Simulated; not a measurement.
# Match the barriers

Saddle point of CH₅NO₂S, closed shell (CH₃NOS ([NH2][C]([OH])[S]) + H₂O → CH₃NOS ([NH2][C]([O])[SH]) + H₂O; bonds formed: H1–O7, S5–H6; bonds broken: H1–O2, H6–O7), PBE0-D4/def2-TZVP structure:

```csv
atom,x (Å),y (Å),z (Å)
H1,-0.5353,-1.3836,-0.2440
O2,0.6795,-0.7901,-0.2055
C3,0.5212,0.4076,0.1360
N4,1.6059,1.1864,0.2508
S5,-1.0202,1.1307,0.4724
H6,-1.6725,-0.3451,0.1509
O7,-1.6180,-1.5137,-0.1516
H8,2.5121,0.7850,0.0832
H9,1.5193,2.1424,0.5407
H10,-1.9921,-1.6195,-1.0328
```

Computed with an electronic-structure code (basis: def2-TZVPP, with def2-QZVPP for the basis limit); correlated methods freeze the cores. B3LYP uses VWN-RPA correlation. Extrapolation: Hartree–Fock as exp(−7.88 √X), correlation as X^−2.97. Four methods, as single points on the PBE0-D4 structures, gave these electronic barriers from the start structure: 0.316, 0.516, 0.683, 1.027 eV.

Question: The methods were, in alphabetical order, B3LYP-D4, BHLYP-D4, HF, PBE-D4. Which gave which? (A judgement: the text doesn't fix the answer.)

Answer: The calculation gives: PBE-D4 0.316; B3LYP-D4 0.516; BHLYP-D4 0.683; HF 1.027 eV. For comparison, CCSD(T) at an estimated basis limit (MP2 extrapolated from triple and quadruple zeta, plus CCSD(T) − MP2 in triple zeta) gives 0.604 eV.

T1 diagnostic: at most 0.015.

Labels in which every atom is bracketed show which atoms are joined, not bond orders.

For scale, one of the runs: CCSD(T)/def2-TZVPP, 236 basis functions, launched by `dft run in.yaml --threads 4 --pin off --events-out ev --progress --plain --max-ram 9574MiB`. Time: 100 s of wall clock on 4 CPU threads of an AMD EPYC 7R43; the host was shared. Peak host memory: 4.6 GiB.
